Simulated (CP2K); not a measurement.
**[BCl2]+ (SMILES Cl[B+]Cl): PM3**

Aim: the vertical singlet–triplet gap of [BCl2]+ at PM3, from 2 runs. 

The calculation is run with CP2K 2026.2.

6 further runs of the same task are left out: 3 that didn't finish, 3 set aside as unsound or not needed.

**1. The system as given**

[BCl2]+: 3 atoms, total charge +1, spin state singlet. As SMILES, `Cl[B+]Cl`. The shape is that of a PBE0-D4/def2-TZVP optimisation.

Bond lengths: Cl1–B2 1.610 Å, B2–Cl3 1.610 Å. Angles: Cl1–B2–Cl3 180.0°.

**2. The energy at PM3**

File molecule.xyz:

```xyz
3

Cl    -1.267920     0.785680    -0.605300
B      0.000010     0.000020     0.000000
Cl     1.267910    -0.785700     0.605290
```

File qs.inp:

```
&GLOBAL
 PROJECT_NAME qs
 RUN_TYPE ENERGY
 PRINT_LEVEL MEDIUM
&END

&FORCE_EVAL
 METHOD QS
 &DFT
  CHARGE 1
  &QS
   METHOD PM3
   EPS_DEFAULT 1.0E-10
   &SE
    &COULOMB
     CUTOFF [angstrom] 50
     RC_RANGE [angstrom] 0
    &END
    &EXCHANGE
     CUTOFF [angstrom] 50
     RC_RANGE [angstrom] 0
    &END
   &END
  &END
  &POISSON
   PERIODIC NONE
   POISSON_SOLVER ANALYTIC
  &END
  &SCF
   SCF_GUESS ATOMIC
   EPS_SCF 1.0E-06
   MAX_SCF 80
   ADDED_MOS 2
   &DIAGONALIZATION
    ALGORITHM STANDARD
   &END
   &MIXING
    METHOD DIRECT_P_MIXING
    ALPHA 0.4
   &END
  &END
  &PRINT
   &MOMENTS
    PERIODIC F
    REFERENCE COM
    MAX_MOMENT 1
   &END
   &MO ON
    ENERGIES T
    OCCUPATION_NUMBERS T
    NDIGITS 6
    &EACH
     QS_SCF 0
    &END
    ADD_LAST NUMERIC
   &END
   &HIRSHFELD OFF
   &END
  &END
 &END
 &SUBSYS
  ! vacuum box
  &CELL
   ABC 14.5 13.6 13.2
   PERIODIC NONE
  &END
  &TOPOLOGY
   COORD_FILE_NAME molecule.xyz
   COORD_FILE_FORMAT XYZ
   &CENTER_COORDINATES
   &END
  &END
 &END
&END
```

The run is started by

```
$ OMP_NUM_THREADS=1 cp2k.psmp -i qs.inp -o qs.out
```

The log of the run:

```text
CP2K| version string:                                       CP2K version 2026.2
[...]
 GLOBAL| Method name                                                        CP2K
[...]
 GLOBAL| Run type                                                         ENERGY
[...]
                             - Atoms:                                          3
[...]
                             - Spherical basis functions:                     12
[...]
 Number of electrons:                                                         16
[...]
     1 P_Mix/Diag. 0.40E+00    0.0     0.45774012       -22.6547871464 -2.27E+01
[...]
    17 DIIS/Diag.  0.96E-07    0.0     0.00000100       -25.1457621201 -9.76E-12
  *** SCF run converged in    17 steps ***
  Core-core repulsion energy [eV]:                            516.00020889824157
  Core Hamiltonian energy [eV]:                              -994.58882020291628
  Two-electron integral energy [eV]:                         -411.32474822475729
  Electronic energy [eV]:                                   -1200.25119431529492
  Total energy [eV]:                                         -684.25098541705336
  Atomic reference energy [eV]:                               690.89848804365363
  Heat of formation [kcal/mol]:                               153.29506442892975
[...]
 SE_DIPOLE| Moment [Debye]         -0.00003698      -0.00010395      -0.00001068
 SE_DIPOLE| Derivative [a.u.]       0.00000000       0.00000000       0.00000000
 ENERGY| Total FORCE_EVAL ( QS ) energy [hartree]            -25.145762120149957
[...]
```

Wall time 0.26 s (1 thread of Arm Neoverse V1, shared host).

**3. The triplet**

molecule.xyz is that of step 2.

File mol.inp:

```
&global
  project mol
  run_type ENERGY
  print_level MEDIUM
&end global

&force_eval
  method QS
  &dft
    charge 1
    multiplicity 3
    lsd T
    &qs
      method PM3
      eps_default 1.0E-10
      &se
        &coulomb
          cutoff [angstrom] 50
          rc_range [angstrom] 0
        &end coulomb
        &exchange
          cutoff [angstrom] 50
          rc_range [angstrom] 0
        &end exchange
      &end se
    &end qs
    &poisson
      periodic NONE
      poisson_solver ANALYTIC
    &end poisson
    &scf
      scf_guess ATOMIC
      eps_scf 1.0E-06
      max_scf 80
      added_mos 2
      &diagonalization
        algorithm STANDARD
      &end diagonalization
      &mixing
        method DIRECT_P_MIXING
        alpha 0.4
      &end mixing
    &end scf
    &print
      &moments
        periodic F
        reference COM
        max_moment 1
      &end moments
      &mo ON
        energies T
        occupation_numbers T
        ndigits 6
        &each
          qs_scf 0
        &end each
        add_last NUMERIC
      &end mo
      &hirshfeld OFF
      &end hirshfeld
    &end print
  &end dft
  &subsys
    &cell
      abc [angstrom] 14.5 13.6 13.2
      periodic NONE
    &end cell
    &topology
      coord_file_name molecule.xyz
      coord_file_format XYZ
      &center_coordinates
      &end center_coordinates
    &end topology
  &end subsys
&end force_eval
```

The run is started by

```
$ OMP_NUM_THREADS=1 cp2k.psmp -i mol.inp -o mol.out
```

The log of the run:

```text
CP2K| version string:                                       CP2K version 2026.2
[...]
 GLOBAL| Method name                                                        CP2K
[...]
 GLOBAL| Run type                                                         ENERGY
[...]
                             - Atoms:                                          3
[...]
                             - Spherical basis functions:                     12
[...]
 Number of electrons:                                                          9
[...]
     1 P_Mix/Diag. 0.40E+00    0.0     0.53625154       -22.6547871464 -2.27E+01
[...]
    18 DIIS/Diag.  0.21E-06    0.0     0.00000055       -25.0762495979 -1.77E-11
  *** SCF run converged in    18 steps ***
  Core-core repulsion energy [eV]:                            516.00020889824157
  Core Hamiltonian energy [eV]:                              -958.78983771222101
  Two-electron integral energy [eV]:                         -479.13964935691831
  Electronic energy [eV]:                                   -1198.35966239068034
  Total energy [eV]:                                         -682.35945349243866
  Atomic reference energy [eV]:                               690.89848804365363
  Heat of formation [kcal/mol]:                               196.91483030805810
[...]
 SE_DIPOLE| Moment [Debye]          0.00004354       0.00005114       0.00001649
 SE_DIPOLE| Derivative [a.u.]       0.00000000       0.00000000       0.00000000
 ENERGY| Total FORCE_EVAL ( QS ) energy [hartree]            -25.076249597942859
[...]
```

Run time: 0.26 s. Hardware: 1 thread of Arm Neoverse V1, shared host.

**4. What came out**

Level: PM3.

```
                                        quantity           value
                           singlet: total energy    -25.14576 Eh
                            singlet: HOMO energy       -16.97 eV
                            singlet: LUMO energy        -8.06 eV
                          singlet: HOMO–LUMO gap         8.91 eV
                      singlet: heat of formation  153.3 kcal/mol
                           triplet: total energy    -25.07625 Eh
     triplet: HOMO energy (highest over α and β)       -14.75 eV
      triplet: LUMO energy (lowest over α and β)        -9.79 eV
                      triplet: heat of formation  196.9 kcal/mol
vertical energy of the triplet above the singlet        1.892 eV
```

What this shows: At this shape the triplet lies 1.89 eV (44 kcal/mol) above the singlet.
